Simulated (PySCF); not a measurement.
# CH5N (methylamine): levels of theory compared

Aim: a comparison of 6 runs (MP2/STO-6G, BCCD(T)/STO-6G, QCISD(T)/STO-6G, CISD/STO-6G, CCSD(T)/STO-6G, FCI/STO-6G) of CH5N (methylamine). 

Program for the calculation: PySCF 2.14.0.

3 further runs of the same task are left out: 3 set aside as unsound or not needed.

### 1 The system as given

The species is CH5N (7 atoms), meant as a singlet with charge 0. SMILES: `CN`. The C1–H4 distance was set to 1.639 Å, away from the relaxed value. At this shape a bond of the SMILES string is far longer than usual.

Bond lengths: C1–N2 1.453 Å, C1–H3 1.100 Å, C1–H5 1.092 Å, N2–H6 1.012 Å, N2–H7 1.012 Å. Angles: C1–N2–H6 110.6°, C1–N2–H7 110.6°, N2–C1–H3 115.4°, N2–C1–H5 109.4°, H6–N2–H7 106.7°, H3–C1–H5 107.7°. A long bond or contact: C1–H4 1.639 Å.

### 2 The energy at MP2/STO-6G (run 1)

Contents of run.py:

```python
from pyscf import gto, scf, mp

molecule = gto.M(
    atom='''
C     -1.033879     0.260342     0.347764
N      1.376278     1.260574     1.201921
H     -1.998773    -1.001995     1.687580
H     -0.618318    -1.305234    -2.291293
H     -2.312656     1.824468    -0.075534
H      2.597797    -0.159555     1.585535
H      1.158393     2.252491     2.822172
''',
    max_memory=1860,
    basis='sto-6g',
    spin=0,
    verbose=4,
    unit='bohr',
)

mf = scf.RHF(molecule)
mf.conv_tol = 1e-10
mf.kernel()
if not mf.converged:
    mf = mf.newton().run(mf.mo_coeff, mf.mo_occ)

pt = mp.MP2(mf, frozen=2).run()
e_final = pt.e_tot
print(f'total energy: {e_final:.8f} hartree')
```

On the command line:

```sh
$ OMP_NUM_THREADS=1 python run.py
```

The program printed:

```text
PySCF version 2.14.0

[INPUT] num. atoms = 7
[INPUT] num. electrons = 18
[INPUT] charge = 0
[INPUT] spin (= nelec alpha-beta = 2S) = 0
[INPUT] symmetry False subgroup None
[INPUT] Mole.unit = bohr
[INPUT] Symbol           X                Y                Z      unit          X                Y                Z       unit  Magmom
[INPUT]  1 C     -0.547105205649   0.137767053445   0.184028783578 AA   -1.033879000000   0.260342000000   0.347764000000 Bohr   0.0
[INPUT]  2 N      0.728294953491   0.667067033478   0.636029202526 AA    1.376278000000   1.260574000000   1.201921000000 Bohr   0.0
[INPUT]  3 H     -1.057705121402  -0.530232919456   0.893028877604 AA   -1.998773000000  -1.001995000000   1.687580000000 Bohr   0.0
[INPUT]  4 H     -0.327199794702  -0.690700087718  -1.212500039141 AA   -0.618318000000  -1.305234000000  -2.291293000000 Bohr   0.0
[INPUT]  5 H     -1.223804851897   0.965466887653  -0.039970871450 AA   -2.312656000000   1.824468000000  -0.075534000000 Bohr   0.0
[INPUT]  6 H      1.374694970996  -0.084432869888   0.839028989116 AA    2.597797000000  -0.159555000000   1.585535000000 Bohr   0.0
[INPUT]  7 H      0.612995176889   1.191966905002   1.493429107697 AA    1.158393000000   2.252491000000   2.822172000000 Bohr   0.0

nuclear repulsion = 40.6871102306532
number of shells = 11
number of NR pGTOs = 90
number of NR cGTOs = 15
basis = sto-6g
ecp = {}

******** <class 'pyscf.scf.hf.RHF'> ********
method = RHF
initial guess = minao
damping factor = 0
level_shift factor = 0
DIIS = <class 'pyscf.scf.diis.CDIIS'>
diis_start_cycle = 1
diis_space = 8
diis_damp = 0
SCF conv_tol = 1e-10
SCF conv_tol_grad = None
SCF max_cycles = 50
direct_scf = True
direct_scf_tol = 1e-13
Set gradient conv threshold to 1e-05
Initial guess from minao.
init E= -94.7321423405603
  HOMO = -0.206892037198563  LUMO = 0.199180799031413  gap/eV = 11.04980
cycle= 1 E= -94.7932817060756  delta_E= -0.0611  |g|= 0.258  |ddm|= 2.89
  HOMO = -0.274672496865438  LUMO = 0.318267504309731  gap/eV = 16.13472
cycle= 2 E= -94.8177175760162  delta_E= -0.0244  |g|= 0.0721  |ddm|= 0.413
  HOMO = -0.314270541248257  LUMO = 0.327296271215836  gap/eV = 17.45792
cycle= 3 E= -94.8195317779911  delta_E= -0.00181  |g|= 0.0172  |ddm|= 0.107
  HOMO = -0.318541243159075  LUMO = 0.321968784697676  gap/eV = 17.42917
cycle= 4 E= -94.819712176537  delta_E= -0.00018  |g|= 0.00379  |ddm|= 0.0436
  HOMO = -0.31707200975998  LUMO = 0.323057891775472  gap/eV = 17.41882
cycle= 5 E= -94.8197205916195  delta_E= -8.42e-06  |g|= 0.00101  |ddm|= 0.00977
  HOMO = -0.317330852681916  LUMO = 0.323223967890447  gap/eV = 17.43038
cycle= 6 E= -94.8197213433283  delta_E= -7.52e-07  |g|= 0.000105  |ddm|= 0.00381
  HOMO = -0.317331362252813  LUMO = 0.323204761514571  gap/eV = 17.42988
cycle= 7 E= -94.819721351217  delta_E= -7.89e-09  |g|= 9.74e-06  |ddm|= 0.000383
  HOMO = -0.317331503176935  LUMO = 0.323200738033679  gap/eV = 17.42977
cycle= 8 E= -94.8197213512781  delta_E= -6.11e-11  |g|= 2.06e-06  |ddm|= 2.25e-05
  HOMO = -0.317331441482257  LUMO = 0.323200738213096  gap/eV = 17.42977
Extra cycle  E= -94.8197213512807  delta_E= -2.59e-12  |g|= 8.15e-07  |ddm|= 3.76e-06
converged SCF energy = -94.8197213512807

******** <class 'pyscf.mp.mp2.RMP2'> ********
nocc = 7, nmo = 13
frozen orbitals 2
E(RMP2) = -94.9403081038632  E_corr = -0.120586752582473
E(SCS-RMP2) = -94.9549071092554  E_corr = -0.1351857579747
E_corr(same-spin) = -0.0109827059126167
E_corr(oppo-spin) = -0.109604046669857
total energy: -94.94030810 hartree
```

It took 0.95 s on 1 thread of Arm Neoverse V1, shared host; peak memory 0.12 GiB.

### 3 The energy at BCCD(T)/STO-6G (run 2)

Contents of run.py:

```python
from pyscf import gto, cc
from pyscf.cc.bccd import bccd_kernel_

molecule = gto.M(
    atom='''
C     -0.547105     0.137767     0.184029
N      0.728295     0.667067     0.636029
H     -1.057705    -0.530233     0.893029
H     -0.327200    -0.690700    -1.212500
H     -1.223805     0.965467    -0.039971
H      1.374695    -0.084433     0.839029
H      0.612995     1.191967     1.493429
''',
    max_memory=1860,
    charge=0,
    verbose=3,
    basis='sto-6g',
)

mf = molecule.RHF()
mf.conv_tol = 1e-10
mf.kernel()
if not mf.converged:
    mf = mf.newton().run(mf.mo_coeff, mf.mo_occ)

mycc = cc.CCSD(mf, frozen=2).run()
mycc = bccd_kernel_(mycc, diis=True)
e_t = mycc.ccsd_t()
e_final = mycc.e_tot + e_t
print('E(%s) = %.9f' % ('BCCD(T)', e_final))
```

On the command line:

```sh
$ OMP_NUM_THREADS=1 python run.py
```

The program printed:

```text
converged SCF energy = -94.8197213533612
E(CCSD) = -94.98849907237339  E_corr = -0.1687777190121811
BCCD loop starts.

******** <class 'pyscf.cc.ccsd.CCSD'> ********
CC2 = 0
CCSD nocc = 7, nmo = 13
frozen orbitals 2
max_cycle = 50
direct = 0
conv_tol = 1e-07
conv_tol_normt = 1e-05
diis_space = 6
diis_start_cycle = 0
diis_start_energy_diff = 1e+09
Init E_corr(CCSD) = -0.168710799613994
cycle = 1  E_corr(CCSD) = -0.169427845048565  dE = -0.000717045435  norm(t1,t2) = 0.014558
cycle = 2  E_corr(CCSD) = -0.169236949626886  dE = 0.000190895422  norm(t1,t2) = 0.00284149
cycle = 3  E_corr(CCSD) = -0.169219441841579  dE = 1.75077853e-05  norm(t1,t2) = 0.00146239
cycle = 4  E_corr(CCSD) = -0.169187868034301  dE = 3.15738073e-05  norm(t1,t2) = 0.000569614
cycle = 5  E_corr(CCSD) = -0.169185804320483  dE = 2.06371382e-06  norm(t1,t2) = 0.000142434
cycle = 6  E_corr(CCSD) = -0.169185601592665  dE = 2.02727818e-07  norm(t1,t2) = 5.22276e-05
cycle = 7  E_corr(CCSD) = -0.169185609016518  dE = -7.42385317e-09  norm(t1,t2) = 1.60449e-05
cycle = 8  E_corr(CCSD) = -0.169185720029316  dE = -1.11012798e-07  norm(t1,t2) = 4.18741e-06
cycle = 9  E_corr(CCSD) = -0.169185783291379  dE = -6.32620627e-08  norm(t1,t2) = 1.51401e-06
CCSD converged
E(CCSD) = -94.98843138709191  E_corr = -0.1691857832913791
BCC iter:    0  E:     -94.988431387092  dE:    6.769e-05  |t1|:    1.748e-03

******** <class 'pyscf.cc.ccsd.CCSD'> ********
CC2 = 0
CCSD nocc = 7, nmo = 13
frozen orbitals 2
max_cycle = 50
direct = 0
conv_tol = 1e-07
conv_tol_normt = 1e-05
diis_space = 6
diis_start_cycle = 0
diis_start_energy_diff = 1e+09
Init E_corr(CCSD) = -0.169150872979277
cycle = 1  E_corr(CCSD) = -0.169102936075987  dE = 4.79369033e-05  norm(t1,t2) = 0.00185076
cycle = 2  E_corr(CCSD) = -0.169119408362633  dE = -1.64722866e-05  norm(t1,t2) = 0.000169342
cycle = 3  E_corr(CCSD) = -0.169121718685865  dE = -2.31032323e-06  norm(t1,t2) = 4.19631e-05
cycle = 4  E_corr(CCSD) = -0.169122891940346  dE = -1.17325448e-06  norm(t1,t2) = 1.29507e-05
cycle = 5  E_corr(CCSD) = -0.169123158299785  dE = -2.66359439e-07  norm(t1,t2) = 4.79925e-06
cycle = 6  E_corr(CCSD) = -0.169123202609992  dE = -4.43102071e-08  norm(t1,t2) = 1.38987e-06
CCSD converged
E(CCSD) = -94.98843969902511  E_corr = -0.1691232026099919
BCC iter:    1  E:     -94.988439699025  dE:   -8.312e-06  |t1|:    2.657e-04

******** <class 'pyscf.cc.ccsd.CCSD'> ********
CC2 = 0
CCSD nocc = 7, nmo = 13
frozen orbitals 2
max_cycle = 50
direct = 0
conv_tol = 1e-07
conv_tol_normt = 1e-05
diis_space = 6
diis_start_cycle = 0
diis_start_energy_diff = 1e+09
Init E_corr(CCSD) = -0.169126059185526
cycle = 1  E_corr(CCSD) = -0.169131772806813  dE = -5.71362129e-06  norm(t1,t2) = 0.000257002
cycle = 2  E_corr(CCSD) = -0.169129826401678  dE = 1.94640513e-06  norm(t1,t2) = 2.10916e-05
cycle = 3  E_corr(CCSD) = -0.169129621410663  dE = 2.04991015e-07  norm(t1,t2) = 5.11079e-06
cycle = 4  E_corr(CCSD) = -0.169129513331888  dE = 1.08078774e-07  norm(t1,t2) = 1.31728e-06
cycle = 5  E_corr(CCSD) = -0.169129495009665  dE = 1.8322223e-08  norm(t1,t2) = 4.81042e-07
CCSD converged
E(CCSD) = -94.98843863842549  E_corr = -0.1691294950096653
BCC iter:    2  E:     -94.988438638425  dE:    1.061e-06  |t1|:    1.755e-05

******** <class 'pyscf.cc.ccsd.CCSD'> ********
CC2 = 0
CCSD nocc = 7, nmo = 13
frozen orbitals 2
max_cycle = 50
direct = 0
conv_tol = 1e-07
conv_tol_normt = 1e-05
diis_space = 6
diis_start_cycle = 0
diis_start_energy_diff = 1e+09
Init E_corr(CCSD) = -0.169129546353766
cycle = 1  E_corr(CCSD) = -0.169129643933108  dE = -9.7579342e-08  norm(t1,t2) = 1.62525e-05
cycle = 2  E_corr(CCSD) = -0.169129611057807  dE = 3.28753008e-08  norm(t1,t2) = 1.76418e-06
CCSD converged
E(CCSD) = -94.98843866267254  E_corr = -0.1691296110578068
BCC iter:    3  E:     -94.988438662673  dE:   -2.425e-08  |t1|:    6.662e-07
CCSD(T) correction = -0.00119047219507497
E(BCCD(T)) = -94.989629135
```

Wall time 1.3 s (1 thread of Arm Neoverse V1, shared host); peak memory 0.12 GiB.

Runs 3 to 4 aren't shown in full; the table further down has their settings and results.

### 4 The energy at CCSD(T)/STO-6G (run 5)

Contents of calc.py:

```python
from pyscf import gto, scf, cc

mol = gto.M(
    atom=[
    ('C', (-0.547105, 0.137767, 0.184029)),
    ('N', (0.728295, 0.667067, 0.636029)),
    ('H', (-1.057705, -0.530233, 0.893029)),
    ('H', (-0.327200, -0.690700, -1.212500)),
    ('H', (-1.223805, 0.965467, -0.039971)),
    ('H', (1.374695, -0.084433, 0.839029)),
    ('H', (0.612995, 1.191967, 1.493429)),
],
    max_memory=1860,
    basis='sto-6g',
    charge=0,
    verbose=3,
)

mf = scf.RHF(mol)
mf.conv_tol = 1e-10
mf.kernel()
if not mf.converged:
    mf = mf.newton().run(mf.mo_coeff, mf.mo_occ)

mycc = cc.CCSD(mf, frozen=2)
mycc.kernel()
e_t = mycc.ccsd_t()
e_tot = mycc.e_tot + e_t
print('Final energy', e_tot)
```

On the command line:

```sh
$ OMP_NUM_THREADS=1 python calc.py
```

The program printed:

```text
converged SCF energy = -94.8197213533612
E(CCSD) = -94.98849907237339  E_corr = -0.1687777190121811
CCSD(T) correction = -0.00113853346922397
Final energy -94.98963760584262
```

Run time: 0.99 s. Hardware: 1 thread of Arm Neoverse V1, shared host; peak memory 0.1 GiB.

### 5 The energy at FCI/STO-6G (run 6)

Contents of input.py:

```python
from pyscf import gto, mcscf
from pyscf import fci

system = gto.Mole()
system.atom = [
    ('C', (-0.547105, 0.137767, 0.184029)),
    ('N', (0.728295, 0.667067, 0.636029)),
    ('H', (-1.057705, -0.530233, 0.893029)),
    ('H', (-0.327200, -0.690700, -1.212500)),
    ('H', (-1.223805, 0.965467, -0.039971)),
    ('H', (1.374695, -0.084433, 0.839029)),
    ('H', (0.612995, 1.191967, 1.493429)),
]
system.charge = 0
system.spin = 0
system.max_memory = 1860
system.verbose = 3
system.basis = 'sto-6g'
system.build()

mf = system.RHF()
mf.conv_tol = 1e-10
mf.kernel()
if not mf.converged:
    mf = mf.newton().run(mf.mo_coeff, mf.mo_occ)

cas = mcscf.CASCI(mf, mf.mo_coeff.shape[-1] - 2, (system.nelec[0] - 2, system.nelec[1] - 2))  # full CI above the frozen core
cas.fcisolver = fci.direct_spin0.FCI(system)  # even spin states alone
cas.kernel()
print('<S^2> = %.4f' % cas.fcisolver.spin_square(cas.ci, cas.ncas, cas.nelecas)[0])
e_tot = cas.e_tot
print('E(%s) = %.9f' % ('FCI', e_tot))
```

On the command line:

```sh
$ OMP_NUM_THREADS=1 python input.py
```

The program printed:

```text
converged SCF energy = -94.8197213533612
CASCI E = -94.9901554855614  E(CI) = -43.5038985238584  S^2 = 0.0000000
<S^2> = 0.0000
E(FCI) = -94.990155486
```

It took 52 s on 1 thread of Arm Neoverse V1, shared host; peak memory 0.76 GiB.

### 6 Overview of the runs

```csv
run,level,energy (Eh),dipole moment (D) of the reference,HOMO energy (eV),LUMO energy (eV),wall time
1,MP2/STO-6G,-94.940308,1.64,-8.64,8.79,0.95 s
2,BCCD(T)/STO-6G,-94.989629,–,–,–,1.3 s
3,QCISD(T)/STO-6G,-94.989674,1.64,-8.64,8.79,1 s
4,CISD/STO-6G,-94.975740,1.64,-8.64,8.79,0.91 s
5,CCSD(T)/STO-6G,-94.989638,1.64,-8.64,8.79,0.99 s
6,FCI/STO-6G,-94.990155,1.64,-8.64,8.79,52 s
```

### 7 Results

```
                                          quantity         value
                               run 6: total energy  -94.99016 Eh
       run 6: dipole moment (Hartree–Fock density)        1.64 D
        run 6: HOMO energy (Hartree–Fock orbitals)      -8.64 eV
        run 6: LUMO energy (Hartree–Fock orbitals)       8.79 eV
      run 6: HOMO–LUMO gap (Hartree–Fock orbitals)      17.43 eV
run 6: correlation energy (2 core orbitals frozen)    -170.4 mEh
```

**Reading.** Against full CI in this basis: MP2 +49.8 mEh; BCCD(T) +0.5 mEh; QCISD(T) +0.5 mEh; CISD +14.4 mEh; CCSD(T) +0.5 mEh. In runs 1, 2, 3, 4, 5, 6 the basis is minimal, so the values are rough. All runs together took 57 s, the longest 52 s.
